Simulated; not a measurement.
CH3S, SMILES `C[S+]` (charge 1, multiplicity 3).

Z-matrix (Å, degrees):
```
C
H 1 1.1001
H 1 1.1001 2 109.79
H 1 1.1001 2 109.79 3 -120.79
S 1 1.7367 2 109.15 4 -119.60
```
Charge +1, spin multiplicity 3.

Give the CASSCF energy and the Davidson-corrected energy for frozen-core fic-MRCISD+Q@CASSCF(2e,2o)/cc-pVTZ // B3LYP-D3(BJ)/def2-TZVP.


The CASSCF energy comes out as -436.8444 Ha and the corrected energy comes out as -437.1850 Ha. A triplet with two electrons in two orbitals is a single configuration, so the active occupations are 1.00, 1.00 by construction and the CASSCF energy equals the ROHF energy. The weight of the reference is 0.898.
